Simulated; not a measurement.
Program: an electronic-structure code.

The input (input.yaml):

```yaml
crystal:
  periodic: [false, false, false]
  atoms:
    - { symbol: B, position_ang: [0.313185, 0.0, 0.141018] }
    - { symbol: F, position_ang: [0.357226, 0.0, 1.464736] }
    - { symbol: H, position_ang: [1.330102, 0.0, -0.516825] }
    - { symbol: F, position_ang: [-0.876813, 0.0, -0.44023] }
basis:
  gaussian: { orbitals: def2-SVP }
hamiltonian:
  xc: pbe
  dispersion: d4
neb:
  order_check: false
  images: 9
  f_tol: 0.05
  max_iterations: 8
  initial_path: linear
  final_atoms:
    - { symbol: B, position_ang: [-0.05855514, -0.00056538, -0.73858036] }
    - { symbol: F, position_ang: [1.18366869, 0.0001807, 1.50076727] }
    - { symbol: H, position_ang: [1.32519577, 0.00020381, 0.55295073] }
    - { symbol: F, position_ang: [-1.32660932, 0.00018086, -0.66643864] }
  relax_end_points: true
```

Command:

```bash
$ dft run input.yaml --threads 1 --pin off --max-ram 2048MiB --backend cpu --events-out ev --progress --plain --runs-dir out
```

Task: Does this input run?

Result: The input was rejected before any iteration.

```
Error: invalid value for `basis.gaussian`: such a run doesn't read neb.relax_end_points; remove what it names
```

The PBE-D4/def2-SVP path search behind this (4 atoms in its input) lasted 0.03 s of wall time on one thread of Arm Neoverse V1. The host was shared with other jobs. The program was a development build.
